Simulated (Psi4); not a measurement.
# BH3F− (SMILES [H][B-]([H])([H])F): PW91/d-aug-cc-pVDZ (density fitting), part 2 of 2

Psi4 1.11. The steps go on from the part before.

## (3) The distorted shape

Contents of calc.in:

```
memory 1.6 GB

molecule geom {
  -1 1
  B      0.76830784     1.32896879     0.41662225
  F      0.79259082     1.28871763     3.14984653
  H      2.96118383     1.35043608    -0.33386358
  H     -0.34700852     3.24191965    -0.27692614
  H     -1.09919699    -1.89688819    -0.85736874
  units bohr
}


E = properties("pw91/d-aug-cc-pVDZ", properties=['dipole_polarizabilities'])
print_variables()
```

Command:

```console
psi4 -n 1 calc.in calc.out
```

calc.out:

```text
Psi4 1.11 release

   => Loading Basis Set <=

    Name: D-AUG-CC-PVDZ
    Role: ORBITAL
    Keyword: BASIS

         ---------------------------------------------------------
                                   SCF
                              RKS Reference
                        1 Threads,   1525 MiB Core
         ---------------------------------------------------------

  ==> Geometry <==

    Molecular point group: c1
    Full point group: C1

    Geometry (in Bohr), charge = -1, multiplicity = 1:

       Center              X                  Y                   Z               Mass
    ------------   -----------------  -----------------  -----------------  -----------------
         B            0.010135534544     0.062554589921    -1.489126261035    11.009305360000
         F            0.034418514544     0.022303429921     1.244098018965    18.998403162730
         H            2.203011524544     0.084021879921    -2.239612091035     1.007825032230
         H           -1.105180825456     1.975505449921    -2.182674651035     1.007825032230
         H           -1.857369295456    -3.163302390079    -2.763117251035     1.007825032230

  Running in c1 symmetry.

  Rotational constants: A =      2.58905  B =      0.76070  C =      0.68603 [cm^-1]
  Rotational constants: A =  77617.90611  B =  22805.13413  C =  20566.76923 [MHz]
  Nuclear repulsion =   28.722198400219121

  Charge       = -1
  Multiplicity = 1
  Electrons    = 18
  Nalpha       = 9
  Nbeta        = 9

  ==> Algorithm <==

  SCF Algorithm Type is DF.
  DIIS enabled.
  MOM disabled.
  Fractional occupation disabled.
  Guess Type is SAD.
  Energy threshold   = 1.00e-06
  Density threshold  = 1.00e-06
  Integral threshold = 1.00e-12

  ==> Primary Basis <==

  Basis Set: D-AUG-CC-PVDZ
    Blend: D-AUG-CC-PVDZ
    Number of shells: 45
    Number of basis functions: 103
    Number of Cartesian functions: 109
    Spherical Harmonics?: true
    Max angular momentum: 2

  ==> DFT Potential <==

   => LibXC <=

    Version 7.1.2

   => Composite Functional: PW91 <=

    PW91 GGA Exchange-Correlation Functional

    Deriv               =              1
    GGA                 =           TRUE
    Meta                =          FALSE

    Exchange Hybrid     =          FALSE
    MP2 Hybrid          =          FALSE

   => Exchange Functionals <=

    1.0000    XC_GGA_X_PW91

   => Correlation Functionals <=

    1.0000    XC_GGA_C_PW91

   => LibXC Density Thresholds  <==

    XC_GGA_C_PW91:  1.00E-12
    XC_GGA_X_PW91:  1.00E-15

   => Molecular Quadrature <=

    Radial Scheme          =       TREUTLER
    Pruning Scheme         =           NONE
    Nuclear Scheme         =       TREUTLER

    Blocking Scheme        =         OCTREE
    BS radius alpha        =              1
    Pruning alpha          =              1
    Radial Points          =             75
    Spherical Points       =            302
    Total Points           =         110652
    Total Blocks           =            892
    Max Points             =            256
    Max Functions          =            103
    Weights Tolerance      =       1.00E-15

   => Loading Basis Set <=

    Name: (D-AUG-CC-PVDZ AUX)
    Role: JKFIT
    Keyword: DF_BASIS_SCF

  ==> Integral Setup <==

  DFHelper Memory: AOs need 0.019 GiB; user supplied 0.794 GiB.
  SCF_SUBTYPE=INCORE selected. In-core MEM_DF algorithm will be used.
  Using in-core AOs.

  ==> MemDFJK: Density-Fitted J/K Matrices <==

    J tasked:                   Yes
    K tasked:                    No
    wK tasked:                   No
    Memory [MiB]:               812
    Algorithm:                 Core
    Schwarz Cutoff:           1E-12
    Mask sparsity (%):       0.0000
    Fitting Condition:        1E-10

   => Auxiliary Basis Set <=

  Basis Set: (D-AUG-CC-PVDZ AUX)
    Blend: DEF2-UNIVERSAL-JKFIT
    Number of shells: 68
    Number of basis functions: 206
    Number of Cartesian functions: 242
    Spherical Harmonics?: true
    Max angular momentum: 4

  Cached 100.0% of DFT collocation blocks in 0.324 [GiB].

  Minimum eigenvalue in the overlap matrix is 4.5910028427E-05.
  Reciprocal condition number of the overlap matrix is 4.4907547157E-06.
    Using symmetric orthogonalization.

  ==> Pre-Iterations <==

  SCF Guess: Superposition of Atomic Densities via on-the-fly atomic UHF (no occupation information).

   -------------------------
    Irrep   Nso     Nmo
   -------------------------
     A        103     103
   -------------------------
    Total     103     103
   -------------------------

  ==> Iterations <==

                           Total Energy        Delta E     RMS |[F,P]|

   @DF-RKS iter SAD:  -125.81500787610899   -1.25815e+02   0.00000e+00
   @DF-RKS iter   1:  -126.15105650707798   -3.36049e-01   6.44104e-03 DIIS/ADIIS
   @DF-RKS iter   2:  -111.12450744594101    1.50265e+01   2.50861e-02 DIIS/ADIIS
   @DF-RKS iter   3:  -126.29145842948255   -1.51670e+01   4.95858e-03 DIIS/ADIIS
   @DF-RKS iter   4:  -126.40982079963429   -1.18362e-01   2.49148e-03 DIIS/ADIIS
   @DF-RKS iter   5:  -126.45825412453024   -4.84333e-02   7.47821e-04 DIIS/ADIIS
   @DF-RKS iter   6:  -126.46256077227046   -4.30665e-03   1.56017e-04 DIIS/ADIIS
   @DF-RKS iter   7:  -126.46293398067195   -3.73208e-04   4.21449e-05 DIIS
   @DF-RKS iter   8:  -126.46295458662800   -2.06060e-05   6.79547e-06 DIIS
   @DF-RKS iter   9:  -126.46295503614479   -4.49517e-07   1.35706e-06 DIIS
   @DF-RKS iter  10:  -126.46295505131539   -1.51706e-08   2.44802e-07 DIIS
  Energy and wave function converged.

  ==> Post-Iterations <==

   Electrons on quadrature grid:
      Ntotal   =   17.9998897349 ; deviation = -1.103e-04

    Orbital Energies [Eh]
    ---------------------

    Doubly Occupied:

       1A    -24.064915     2A     -6.356993     3A     -0.853156
       4A     -0.263527     5A     -0.168032     6A     -0.163264
       7A     -0.139211     8A     -0.047950     9A      0.002866

    Virtual:

      10A      0.066074    11A      0.066510    12A      0.069154
      13A      0.075648    14A      0.087178    15A      0.091586
      16A      0.104365    17A      0.127638    18A      0.131150
      19A      0.131493    20A      0.140011    21A      0.143747
      22A      0.147179    23A      0.148121    24A      0.154218
      25A      0.156917    26A      0.175831    27A      0.183046
      28A      0.184397    29A      0.184905    30A      0.188262
      31A      0.192149    32A      0.195777    33A      0.199003
      34A      0.216098    35A      0.218781    36A      0.220305
      37A      0.224127    38A      0.224538    39A      0.228505
      40A      0.255780    41A      0.273286    42A      0.319872
      43A      0.342857    44A      0.349949    45A      0.386007
      46A      0.388817    47A      0.393018    48A      0.396164
      49A      0.424059    50A      0.436018    51A      0.473483
      52A      0.500797    53A      0.507864    54A      0.508562
      55A      0.520841    56A      0.544155    57A      0.570321
      58A      0.590081    59A      0.612668    60A      0.616938
      61A      0.643787    62A      0.670307    63A      0.675268
      64A      0.695944    65A      0.703011    66A      0.731175
      67A      0.758695    68A      0.759187    69A      0.816182
      70A      0.866190    71A      0.879577    72A      1.083208
      73A      1.137445    74A      1.148474    75A      1.161768
      76A      1.206393    77A      1.235649    78A      1.255639
      79A      1.428617    80A      1.464324    81A      1.578960
      82A      1.655340    83A      1.691698    84A      1.732359
      85A      1.750691    86A      1.764913    87A      1.799997
      88A      1.834947    89A      1.879560    90A      1.928491
      91A      1.971732    92A      2.099690    93A      2.212595
      94A      2.265354    95A      2.271384    96A      2.380013
      97A      2.424790    98A      3.028686    99A      4.739373
     100A      4.742527   101A      4.836934   102A      4.869393
     103A      4.880949

    Final Occupation by Irrep:
              A
    DOCC [     9 ]
    NA   [     9 ]
    NB   [     9 ]

  @DF-RKS Final Energy:  -126.46295505131539

   => Energetics <=

    Nuclear Repulsion Energy =             28.7221984002191206
    One-Electron Energy =                -235.0852961670064474
    Two-Electron Energy =                  95.5522593272002467
    DFT Exchange-Correlation Energy =     -15.6521166117283173
    Empirical Dispersion Energy =           0.0000000000000000
    VV10 Nonlocal Energy =                  0.0000000000000000
    Total Energy =                       -126.4629550513153902

Computation Completed

Properties will be evaluated at   0.000000,   0.000000,   0.000000 [a0]

Properties computed using the PW91 density matrix

 Multipole Moments:

 ------------------------------------------------------------------------------------
     Multipole            Electronic (a.u.)      Nuclear  (a.u.)        Total (a.u.)
 ------------------------------------------------------------------------------------

 L = 1.  Multiply by 2.5417464519 to convert [e a0] to [Debye]
 Dipole X            :          1.1106765           -0.3990943            0.7115822
 Dipole Y            :          1.7858961           -0.5902712            1.1956249
 Dipole Z            :          4.9512494           -3.4341531            1.5170963
 Magnitude           :                                                    2.0585065

 ------------------------------------------------------------------------------------

         ---------------------------------------------------------
                       CPSCF Linear Response Solver
         ---------------------------------------------------------

   ==> Requested Responses <==

    Dipole polarizabilities

   ==> Coupled-Perturbed RKS Solver <==

    Maxiter             =         100
    Convergence         =   1.000E-06
    Number of equations =           3
   -----------------------------------------------------
     Iter   Residual RMS      Max RMS  Remain  Time [s]
   -----------------------------------------------------
    Guess      2.781e+00    2.889e+00       3         1
        1      1.432e+00    1.773e+00       3         2
        2      4.331e-01    4.990e-01       3         3
        3      1.635e-01    2.078e-01       3         4
        4      5.315e-02    6.790e-02       3         5
        5      1.070e-02    1.380e-02       3         6
        6      2.366e-03    3.225e-03       3         6
        7      4.334e-04    5.206e-04       3         7
        8      5.668e-05    7.536e-05       3         8
        9      1.245e-05    1.620e-05       3         9
       10      1.601e-06    1.847e-06       3        10
       11      2.889e-07    3.643e-07       0        11
   -----------------------------------------------------

    Solver has converged.

   ==> Response Properties <==

    => Dipole polarizabilities <=

              X          Y          Z
    ----- ---------- ---------- ----------
      X     57.72011   13.54389    5.17979
      Y     13.54389   73.34667    9.05645
      Z      5.17979    9.05645   49.58386

	total time  =         14 seconds =       0.23 minutes

  Variable Map:
  ----------------------------------------------------------------------------
  "CURRENT ENERGY"              =>    -126.462955051315
  "CURRENT REFERENCE ENERGY"    =>    -126.462955051315
  "DD SOLVATION ENERGY"         =>       0.000000000000
  "DFT FUNCTIONAL TOTAL ENERGY" =>    -126.462955051315
  "DFT TOTAL ENERGY"            =>    -126.462955051315
  "DFT VV10 ENERGY"             =>       0.000000000000
  "DFT XC ENERGY"               =>     -15.652116611728
  "DIPOLE POLARIZABILITY XX"    =>      57.720109152761
  "DIPOLE POLARIZABILITY XY"    =>      13.543889349946
  "DIPOLE POLARIZABILITY XZ"    =>       5.179793900443
  "DIPOLE POLARIZABILITY YX"    =>      13.543888497235
  "DIPOLE POLARIZABILITY YY"    =>      73.346674374062
  "DIPOLE POLARIZABILITY YZ"    =>       9.056446219515
  "DIPOLE POLARIZABILITY ZX"    =>       5.179794908043
  "DIPOLE POLARIZABILITY ZY"    =>       9.056449586110
  "DIPOLE POLARIZABILITY ZZ"    =>      49.583855032167
  "GRID ELECTRONS ALPHA"        =>       8.999944867464
  "GRID ELECTRONS BETA"         =>       8.999944867464
  "GRID ELECTRONS TOTAL"        =>      17.999889734927
  "NUCLEAR REPULSION ENERGY"    =>      28.722198400219
  "ONE-ELECTRON ENERGY"         =>    -235.085296167006
  "PCM POLARIZATION ENERGY"     =>       0.000000000000
  "PE ENERGY"                   =>       0.000000000000
  "SCF ITERATION ENERGY"        =>    -126.462955051315
  "SCF ITERATIONS"              =>      10.000000000000
  "SCF TOTAL ENERGY"            =>    -126.462955051315
  "TWO-ELECTRON ENERGY"         =>      95.552259327200
  "XC GRID RADIAL POINTS"       =>      75.000000000000
  "XC GRID SPHERICAL POINTS"    =>     302.000000000000
  "XC GRID TOTAL POINTS"        =>  110652.000000000000

  Array Variable Map:
  ----------------------------------------------------------------------------
  "PW91 DIPOLE"                 =>       0.711582165653 ... 1.517096299490 1 by 3
  "SCF DIPOLE"                  =>       0.711582165653 ... 1.517096299490 1 by 3
  "SCF TOTAL ENERGIES"          =>    -125.815007876109 ... -126.462955051315 1 by 11

    Psi4 run time: 0:00:13.35
```

Wall time 14 s (1 thread of AMD EPYC 9B45 (Zen 5), shared host); peak memory 0.56 GiB.

## (4) Outcome

What follows sums up all 2 parts.

Level: PW91/d-aug-cc-pVDZ (density fitting).

| quantity | value |
| --- | --- |
| first shape: total energy | -126.52096 Eh |
| first shape: HOMO energy | -0.23 eV |
| first shape: LUMO energy | 1.80 eV |
| first shape: HOMO–LUMO gap (to an unbound level, set by the basis) | 2.04 eV |
| first shape: mean static polarisability | 41.6 bohr³ |
| distorted shape: total energy | -126.46296 Eh |
| distorted shape: HOMO energy | 0.08 eV |
| distorted shape: LUMO energy | 1.80 eV |
| distorted shape: HOMO–LUMO gap (to an unbound level, set by the basis) | 1.72 eV |
| distorted shape: mean static polarisability | 60.2 bohr³ |
| energy change with the B1–H5 bond stretched from 1.226 to 2.085 Å | 1.578 eV |

**Reading.** With the B1–H5 bond stretched from 1.226 to 2.085 Å the energy rises by 1.58 eV (152 kJ/mol). The first shape isn't relaxed at this level, so the change isn't measured from a minimum. The HOMO (distorted shape) lies at positive energy, 0.08 eV, as semi-local functionals often give for anions; only total energies tell whether the electron is bound.
